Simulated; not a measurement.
Input (B97M-V/def2-TZVPD):

Input:
```yaml
crystal:
  periodic: [false, false, false]
  atoms:
    - {symbol: C, position_ang: [-0.00000000, -0.00000000, -0.62165074]}
    - {symbol: C, position_ang: [0.00000000, 0.00000000, 0.62165074]}
    - {symbol: H, position_ang: [0.00000000, 0.00000000, 1.70119702]}
    - {symbol: H, position_ang: [-0.00000000, -0.00000000, -1.70119702]}
basis:
  gaussian:
    orbitals: def2-TZVPD
hamiltonian:
  xc: {name: B97M-V}
total_charge: 1
magnetization: {spin_polarized: true, initial_magnetization: 1}
output: {forces: true}
```

Output:

```
Functional definition: B97M-V
integrals: 0.02 GiB planned
450 factors; their error is unknown
mean field: 0.29 GiB planned
mean field evaluation 1: about -2089.9667 eV, gradient 2.8e1 eV
mean field evaluation 2: about -2091.2547 eV, gradient 2.3e1 eV
mean field evaluation 4: about -2093.9424 eV, gradient 1.6e-1 eV
mean field evaluation 8: about -2093.9121 eV, gradient 2.6e-2 eV
mean field evaluation 16: about -2093.7498 eV, gradient 6.1e0 eV
mean field -2093.91213700 eV, -76.9498517302 hartree, gradient 2.4e-5 eV, S^2 0.753499; 1 other end points of the search recorded, 0 dependent functions left out
the calculation of the forces begins
reference -2093.91217721 eV, -76.9498532078 hartree; 7, 6 occupied and 85, 86 virtual orbitals, 450 factors
Total energy: -2093.91217721 eV, -76.9498532078 hartree
Atom 0 at    -0.000000    -0.000000    -0.621651 Å, force     0.000000    -0.000000    -0.259587 eV/Å
Atom 1 at     0.000000     0.000000     0.621651 Å, force     0.000000    -0.000000     0.259587 eV/Å
Atom 2 at     0.000000     0.000000     1.701197 Å, force     0.000000     0.000000    -0.254437 eV/Å
Atom 3 at    -0.000000    -0.000000    -1.701197 Å, force    -0.000000    -0.000000     0.254437 eV/Å
Dipole moment:     0.000000     0.000000     0.000000 e Å
```
